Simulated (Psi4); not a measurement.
# AlH2F (SMILES [H][Al]([H])[F]) at M06-L/def2-TZVPP

Aim: the vertical singlet–triplet gap of AlH2F at M06-L/def2-TZVPP, from 2 runs. 

The results are computed with Psi4 1.11.

## (1) Starting point

AlH2F has 4 atoms, charge 0, and is taken as a singlet. As SMILES, `[H][Al]([H])[F]`. Geometry: a GFN2-xTB relaxation, a rough one for these elements and not checked as a minimum.

Bond lengths: Al1–F4 1.642 Å, Al1–H2 1.528 Å, Al1–H3 1.528 Å. Angles: H2–Al1–F4 119.2°, H3–Al1–F4 119.2°, H2–Al1–H3 121.7°.

## (2) The energy at M06-L/def2-TZVPP

The input, job.py:

```python
import psi4

psi4.set_memory(1600000000)
psi4.set_num_threads(1)
psi4.core.set_output_file('alfh2.out', False)

molecule = psi4.geometry("""
0 1
Al     0.019600     0.032680     0.000940
H      1.546910    -0.017870     0.014080
H     -0.738990     1.358820    -0.019420
F     -0.827520    -1.373630     0.004400
symmetry c1
""")

options = {'basis': 'def2-TZVPP', 'puream': True, 'e_convergence': 1e-09, 'd_convergence': 1e-08, 'scf_type': 'pk', 'dft_radial_points': 99, 'dft_spherical_points': 590}
psi4.set_options(options)

e_tot, wfn = psi4.energy("M06-L", return_wfn=True)
psi4.oeprop(wfn, "DIPOLE", "MULLIKEN_CHARGES", "QUADRUPOLE")
print(f'total energy {e_tot:.8f} hartree = {e_tot * 27.211386:.5f} eV')
```

Run with:

```
python job.py
```

alfh2.out:

```text
[...]
  Running in c1 symmetry.
[...]
  Nuclear repulsion =   50.398213572615205
[...]
  Multiplicity = 1
[...]
  Nalpha       = 12
  Nbeta        = 12
[...]
    Number of basis functions: 101
[...]
   @RKS iter   1:  -343.46847767300528   -4.57602e-01   5.41982e-03 ADIIS/DIIS
[...]
   @RKS iter  11:  -343.56117969850686   -8.52651e-13   2.05619e-09 DIIS
[...]
    Orbital Energies [Eh]
    ---------------------
    Doubly Occupied:
       1A    -55.760844     2A    -24.457827     3A     -4.105264
       4A     -2.617238     5A     -2.609104     6A     -2.606343
       7A     -1.124195     8A     -0.425581     9A     -0.364256
      10A     -0.363492    11A     -0.352699    12A     -0.285568
[...]
  @RKS Final Energy:  -343.56117969850686
   => Energetics <=
    Nuclear Repulsion Energy =             50.3982135726152052
    One-Electron Energy =                -578.7144475474688079
    Two-Electron Energy =                 214.7085261483511260
    DFT Exchange-Correlation Energy =     -29.9534718720043536
    Empirical Dispersion Energy =           0.0000000000000000
    VV10 Nonlocal Energy =                  0.0000000000000000
    Total Energy =                       -343.5611796985068622
[...]
 Multipole Moments:
 ------------------------------------------------------------------------------------
     Multipole            Electronic (a.u.)      Nuclear  (a.u.)        Total (a.u.)
 ------------------------------------------------------------------------------------
 L = 1.  Multiply by 2.5417464519 to convert [e a0] to [Debye]
 Dipole X            :         -1.2862833            1.5211152            0.2348320
 Dipole Y            :         -2.1344373            2.5246823            0.3902450
 Dipole Z            :          0.0117478           -0.0100376            0.0017102
 Magnitude           :                                                    0.4554560
 L = 2.  Multiply by 1.3450342976 to convert [e a0^2] to [Debye ang]
 Quadrupole XX       :        -42.0799162           26.5525712          -15.5273450
 Quadrupole XY       :        -23.2012188           22.9708758           -0.2303430
[...]
  Mulliken Charges: (a.u.)
   Center  Symbol    Alpha    Beta     Spin     Total
       1    AL     6.09691  6.09691  0.00000  0.80617
       2     H     0.59982  0.59982  0.00000 -0.19964
       3     H     0.59981  0.59981  0.00000 -0.19963
       4     F     4.70345  4.70345  0.00000 -0.40690
   Total alpha = 12.00000, Total beta = 12.00000, Total charge =  0.00000
```

On the terminal:

```text
total energy -343.56117970 hartree = -9348.77588 eV
```

It took 21 s on 1 thread of Intel Xeon 6975P-C (Granite Rapids), shared host; peak memory 0.76 GiB.

## (3) The triplet: energy and gradient at UM06-L/def2-TZVPP

The input, calc.dat:

```
memory 1.6 GB

molecule geom {
  0 3
  Al     0.019600     0.032680     0.000940
  H      1.546910    -0.017870     0.014080
  H     -0.738990     1.358820    -0.019420
  F     -0.827520    -1.373630     0.004400
  units angstrom
  symmetry c1
}

set globals {
  basis def2-TZVPP
  reference uks
  puream true
  e_convergence 1e-09
  d_convergence 1e-08
  scf_type pk
  dft_radial_points 99
  dft_spherical_points 590
  maxiter 200
}

e, wfn = gradient('m06-l', return_wfn=True)
print_variables()
```

Run with:

```
psi4 calc.dat calc.out -n 1
```

calc.out:

```text
[...]
  Running in c1 symmetry.
[...]
  Nuclear repulsion =   50.398213572615205
[...]
  Multiplicity = 3
[...]
  Nalpha       = 13
  Nbeta        = 11
[...]
    Number of basis functions: 101
[...]
   @UKS iter   1:  -343.25880969263238   -2.47934e-01   5.44277e-03 DIIS/ADIIS
[...]
   @UKS iter  13:  -343.35354146099826   -1.08002e-11   6.47308e-09 DIIS
[...]
   @S^2 Observed:                2.006296458E+00
[...]
    Orbital Energies [Eh]
    ---------------------
    Alpha Occupied:
       1A    -55.775334     2A    -24.479056     3A     -4.120967
       4A     -2.629065     5A     -2.627627     6A     -2.625376
       7A     -1.144317     8A     -0.476906     9A     -0.405661
      10A     -0.405450    11A     -0.378948    12A     -0.370128
      13A     -0.111978
    Alpha Virtual:
      14A     -0.046218    15A      0.004381    16A      0.085495
      17A      0.096537    18A      0.109186    19A      0.157339
      20A      0.180085    21A      0.191224    22A      0.197284
      23A      0.248852    24A      0.281802    25A      0.322947
[...]
  @UKS Final Energy:  -343.35354146099826
   => Energetics <=
    Nuclear Repulsion Energy =             50.3982135726152052
    One-Electron Energy =                -578.0701883738116749
    Two-Electron Energy =                 214.1538537857194910
    DFT Exchange-Correlation Energy =     -29.8354204455212759
    Empirical Dispersion Energy =           0.0000000000000000
    VV10 Nonlocal Energy =                  0.0000000000000000
    Total Energy =                       -343.3535414609982581
[...]
 Multipole Moments:
 ------------------------------------------------------------------------------------
     Multipole            Electronic (a.u.)      Nuclear  (a.u.)        Total (a.u.)
 ------------------------------------------------------------------------------------
 L = 1.  Multiply by 2.5417464519 to convert [e a0] to [Debye]
 Dipole X            :         -1.1940807            1.5211152            0.3270345
 Dipole Y            :         -1.9825348            2.5246823            0.5421475
 Dipole Z            :          0.0027854           -0.0100376           -0.0072522
 Magnitude           :                                                    0.6331888
[...]
  -Total Gradient:
     Atom            X                  Y                   Z
    ------   -----------------  -----------------  -----------------
       1        0.013386623774     0.022318735096    -0.000527846111
       2       -0.028734369068    -0.004399480420    -0.000063281511
       3        0.009571296711    -0.027518644519     0.000498621119
       4        0.005985413780     0.009948822022     0.000090237155
[...]
```

Wall time 46 s (1 thread of Intel Xeon 6975P-C (Granite Rapids), shared host); peak memory 0.76 GiB.

## (4) Outcome

At M06-L/def2-TZVPP:

| quantity | value |
| --- | --- |
| singlet: total energy | -343.56118 Eh |
| singlet: dipole moment | 1.16 D |
| singlet: HOMO energy | -7.77 eV |
| singlet: LUMO energy | -1.49 eV |
| singlet: HOMO–LUMO gap | 6.28 eV |
| triplet: total energy | -343.35354 Eh |
| triplet: dipole moment | 1.61 D |
| triplet: HOMO energy (highest over α and β) | -3.05 eV |
| triplet: ⟨S²⟩ | 2.006 |
| triplet: largest force on an atom | 1.498 eV/Å |
| vertical energy of the triplet above the singlet | 5.650 eV |

**Reading.** At this shape the triplet lies 5.65 eV (130 kcal/mol) above the singlet.
